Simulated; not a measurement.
Input (RI-MP2/aug-cc-pV(Q+d)Z): A basis named .json is the Basis Set Exchange file of that set.

Input:
```yaml
crystal:
  periodic: [false, false, false]
  atoms:
    - {symbol: C, position_ang: [0.00394345, 0.00524516, 0.76725426]}
    - {symbol: Cl, position_ang: [-0.01752138, 1.48253369, -0.22626440]}
    - {symbol: Cl, position_ang: [0.01529894, -1.48548974, -0.20614288]}
    - {symbol: H, position_ang: [-0.89039947, -0.00050138, 1.37837936]}
    - {symbol: H, position_ang: [0.90452024, 0.01928333, 1.36901878]}
basis:
  gaussian:
    orbitals: aug-cc-pV_Q+d_Z.json
    fitting: {mean_field: def2-universal-jkfit, correlation: aug-cc-pVQZ-RIFIT.json}
total_charge: 1
magnetization: {spin_polarized: true, initial_magnetization: 1}
correlation: {method: mp2, electrons: outside_noble_gas}
```

End of the output:

```
Functional definition: HF
integrals: 0.52 GiB planned
367 factors; integrals over basis functions are off by at most 3.8e0 eV
mean field: 1.12 GiB planned
mean field evaluation 1: about -26058.4803 eV, gradient 1.2e1 eV
mean field evaluation 2: about -26059.3888 eV, gradient 4.0e0 eV
mean field evaluation 4: about -26059.5511 eV, gradient 6.9e-1 eV
mean field evaluation 8: about -26059.5635 eV, gradient 7.0e-2 eV
mean field evaluation 16: about -26059.5636 eV, gradient 1.6e-4 eV
mean field evaluation 32: about -26059.9138 eV, gradient 7.7e-1 eV
mean field evaluation 64: about -26059.5849 eV, gradient 8.0e-1 eV
mean field evaluation 96: about -26060.2476 eV, gradient 1.9e-1 eV
mean field evaluation 128: about -26059.1266 eV, gradient 7.1e-1 eV
mean field evaluation 160: about -26059.5636 eV, gradient 5.4e-6 eV
mean field -26060.26530609 eV, -957.6970857164 hartree, gradient 2.5e-6 eV, S^2 0.763124; 18 other end points of the search recorded, 0 dependent functions left out
11 core orbitals not correlated
716 factors; their error is unknown
reference -26060.26530609 eV, -957.6970857164 hartree; 10, 9 occupied and 329, 330 virtual orbitals, 716 factors
second order -15.31176564 eV of doubles, -0.00000000 eV of singles
Total energy: -26075.57707173 eV, -958.2597827251 hartree
```
